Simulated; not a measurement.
Program: an electronic-structure code.

input.yaml

```yaml
crystal:
  periodic: [false, false, false]
  atoms:
    - { symbol: B, position_ang: [0.087518, 0.015479, -0.043677] }
    - { symbol: F, position_ang: [-0.033391, -0.634382, 1.115832] }
    - { symbol: "N", position_ang: [1.280042, 0.026665, -0.732706] }
    - { symbol: H, position_ang: [2.046613, -0.474257, -0.387569] }
    - { symbol: H, position_ang: [1.343093, 0.410516, -1.642246] }
    - { symbol: H, position_ang: [-0.897963, 0.543528, -0.539861] }
basis:
  gaussian: { orbitals: def2-SVP }
hamiltonian:
  xc: hf
md:
  timestep: 0.5
  n_steps: 25
  ensemble: NVE
  temperature: 2000.0
  initial_velocities: maxwell_boltzmann
  seed: 125464
```

Run as:

```bash
$ dft run input.yaml --threads 1 --pin off --max-ram 2048MiB --backend cpu --events-out ev --progress --plain --runs-dir out
```

Q: Does this input run?

A: The program refused the input.

```
Error: YAML parse error: error: line 17 column 13: unknown variant `NVE`, expected one of nve, nve_milne, nvt_langevin, nvt_nose_hoover, npt_langevin
  --> <input>:17:13
   |
15 |   timestep: 0.5
16 |   n_steps: 25
17 |   ensemble: NVE
   |             ^ unknown variant `NVE`, expected one of nve, nve_milne, nvt_langevin, nvt_nose_hoover, npt_langevin
18 |   temperature: 2000.0
19 |   initial_velocities: maxwell_boltzmann
```

The run behind this (6 atoms in its input) lasted 0.03 s of wall time on one thread of Arm Neoverse N1. The host was shared, so the time is rough. The program was a development build.
